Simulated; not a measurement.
Born–Oppenheimer molecular dynamics of BH4NO (7 atoms, charge 0, multiplicity 1). It starts from a rough guess of a transition structure, not a stationary point.

The calculation used UKS B3LYP-D4/def2-SVP.

| Property | Result |
| --- | --- |
| ensemble | NVE (velocity Verlet) |
| time step | 0.5 fs |
| steps asked | 150 |
| starting velocities drawn for | 600 K |
| seed | 366170 |

Frames 5 fs apart, positions in Å.

Velocities at 0.0 fs (Å/ps):

```
B 5.37 5.51 8.50
O -1.15 1.29 -0.89
N -2.71 -1.38 -4.56
H 40.50 -3.43 -19.71
H -12.70 6.53 7.04
H -7.73 -48.01 8.83
H -21.60 -15.42 -9.84
```

```xyz
7
Properties=species:S:1:pos:R:3 time_fs=0.0 energy_less_start_eV=0.000 T=600
B 0.037 0.618 0.356
O -0.139 -1.083 0.718
N -0.211 0.439 -0.938
H -0.326 -0.833 -0.524
H 0.280 1.340 1.223
H 0.706 -1.488 0.919
H -0.348 1.006 -1.754
7
Properties=species:S:1:pos:R:3 time_fs=5.0 energy_less_start_eV=-0.211 T=927
B 0.058 0.616 0.391
O -0.138 -1.067 0.714
N -0.224 0.423 -0.956
H -0.143 -0.693 -0.675
H 0.234 1.423 1.314
H 0.605 -1.663 0.960
H -0.448 0.956 -1.800
7
Properties=species:S:1:pos:R:3 time_fs=10.0 energy_less_start_eV=-1.164 T=2391
B 0.063 0.551 0.421
O -0.126 -1.024 0.716
N -0.227 0.420 -0.954
H -0.110 -0.559 -1.143
H 0.183 1.414 1.262
H 0.483 -1.691 1.077
H -0.505 0.909 -1.772
7
Properties=species:S:1:pos:R:3 time_fs=15.0 energy_less_start_eV=-1.873 T=3494
B 0.044 0.391 0.438
O -0.105 -0.950 0.728
N -0.222 0.434 -0.958
H -0.170 -0.510 -1.590
H 0.152 1.367 1.123
H 0.414 -1.519 1.287
H -0.538 1.079 -1.710
7
Properties=species:S:1:pos:R:3 time_fs=20.0 energy_less_start_eV=-1.868 T=3481
B 0.003 0.230 0.404
O -0.077 -0.904 0.762
N -0.216 0.447 -1.004
H -0.280 -0.219 -1.730
H 0.172 1.284 1.045
H 0.346 -1.196 1.617
H -0.466 1.385 -1.357
7
Properties=species:S:1:pos:R:3 time_fs=25.0 energy_less_start_eV=-2.318 T=4180
B -0.040 0.247 0.280
O -0.042 -0.992 0.861
N -0.215 0.502 -1.048
H -0.392 -0.155 -1.892
H 0.213 1.120 1.014
H 0.150 -0.814 1.792
H -0.306 1.537 -0.963
7
Properties=species:S:1:pos:R:3 time_fs=30.0 energy_less_start_eV=-1.589 T=3050
B -0.070 0.250 0.179
O -0.006 -1.096 0.978
N -0.215 0.577 -1.100
H -0.566 0.123 -1.965
H 0.236 1.158 1.030
H -0.089 -0.577 1.826
H -0.165 1.564 -1.000
7
Properties=species:S:1:pos:R:3 time_fs=35.0 energy_less_start_eV=-1.391 T=2741
B -0.069 0.172 0.194
O 0.019 -1.141 1.068
N -0.223 0.667 -1.169
H -0.687 0.336 -2.041
H 0.163 1.152 0.861
H -0.291 -0.619 1.814
H -0.079 1.699 -1.363
7
Properties=species:S:1:pos:R:3 time_fs=40.0 energy_less_start_eV=-0.597 T=1518
B -0.048 0.073 0.231
O 0.028 -1.131 1.108
N -0.234 0.750 -1.231
H -0.796 0.342 -2.065
H 0.095 1.134 0.791
H -0.418 -0.819 1.931
H 0.019 1.657 -1.563
7
Properties=species:S:1:pos:R:3 time_fs=45.0 energy_less_start_eV=-0.490 T=1348
B -0.021 0.024 0.250
O 0.019 -1.085 1.101
N -0.260 0.762 -1.260
H -0.756 0.260 -1.998
H 0.103 1.077 0.925
H -0.423 -1.077 1.968
H 0.176 1.687 -1.501
7
Properties=species:S:1:pos:R:3 time_fs=50.0 energy_less_start_eV=-0.916 T=2015
B 0.001 0.071 0.262
O 0.001 -1.047 1.050
N -0.282 0.717 -1.222
H -0.626 0.132 -2.089
H 0.177 0.965 1.034
H -0.353 -1.181 1.914
H 0.272 1.541 -1.309
7
Properties=species:S:1:pos:R:3 time_fs=55.0 energy_less_start_eV=-2.183 T=3965
B 0.006 0.181 0.261
O -0.023 -1.031 0.953
N -0.299 0.606 -1.121
H -0.380 0.160 -2.025
H 0.325 1.093 1.055
H -0.264 -1.121 1.905
H 0.338 1.432 -1.233
```

Of the whole run (75 fs, mean temperature of the second half 2563 K): The conserved energy stayed within 1.4 meV per atom of its start (net change -0.74 meV per atom), so the integration is sound. The system heated up, since it started high on the potential surface and ran downhill. A run of 0.075 ps of so small a system gives no equilibrium averages. The orbitals stay closed-shell, which can raise the energy where a bond breaks towards radicals; this wasn't checked here.

Run time: 5.8 min on 1 thread of Arm Neoverse V2, with other jobs on the host, peak memory 0.13 GiB.
